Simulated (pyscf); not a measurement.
A first-order saddle from PySCF, ωB97X-D3(BJ)/def2-SVP:

```
Mo
O 1 1.6611
O 1 1.6680 2 110.36
O 1 1.8749 2 106.56 3 -110.38
H 4 0.9653 1 122.93 2 -47.47
O 1 2.0813 2 100.29 3 97.76
H 6 0.9681 1 115.05 2 -130.88
H 6 1.2658 7 119.79 1 80.49
H 8 0.9881 6 146.91 7 -119.27
```
Charge 0, spin multiplicity 1.

Surface: singlet, charge 0. Lowest wavenumbers (cm⁻¹): 1276i, 117, 220, 271, 278.

Name the species on either side of this saddle.

O=Mo(=O)(OH)–OH + hydrogen (H₂) ⇌ O=MoH(=O)–OH + water (H₂O), a four-centre exchange read from left to right: Mo–O, H–H broken and H–Mo, H–O formed. At ωB97M-D3(BJ)/def2-TZVP it lies +35.7 kcal/mol from the left side and +17.5 kcal/mol from the right (each side as separated species at their lowest minima found). On the product side the descent ends in an adduct with a Mo–O contact (not fully relaxed), 9.0 kcal/mol under the separated species and 23.9 kcal/mol under the saddle at ωB97X-D3(BJ)/def2-TZVP. What is counted as broken (Mo–O) persists as a longer contact in the product adduct; parting that adduct is a step of its own. At the saddle there is also a short H–Mo contact that neither side keeps. One saddle was located; it need not be the lowest between these sides. Elements past Kr carry the def2 core potentials, without spin-orbit coupling.
